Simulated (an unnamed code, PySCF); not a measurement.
Species: sum formula SiPH4, net charge 0, doublet state. It need not be the lowest isomer of its formula. SMILES: [PH][SiH3]
Geometry: optimised at B3LYP-D3(BJ)/def2-TZVP (unnamed code).


Wanted: enthalpy of formation at 298 K (from the atomisation energy, B3LYP-D3(BJ)/def2-TZVP harmonic zero-point and thermal terms from PySCF, and the atoms' enthalpies of formation in the G2/97 table, which holds older values for B and Si; no spin-orbit terms, and no core term in the frozen-core levels), in kJ/mol. Cores are frozen in the correlated levels unless marked. UHF or UKS for open shells. No spin-orbit coupling. No relativistic terms. The coupled-cluster limit lacks core correlation, which all-electron functionals hold. CBS(X,Y): correlation extrapolated as X^-3; Hartree-Fock from the larger set. [CCSD(T)-MP2]/basis is that difference in the basis named.

| level | program | enthalpy of formation at 298 K (kJ/mol) |
|---|---|---|
| HF/def2-SVP | unnamed code | 574.1 |
| HF/def2-SVPD | unnamed code | 561.8 |

### Question
Estimate the value at RI-MP2/CBS(aug-cc-pV(T+d)Z,aug-cc-pV(Q+d)Z)+[CCSD(T)-MP2]/aug-cc-pV(T+d)Z as computed with the unnamed code.

### Answer
145.9 kJ/mol
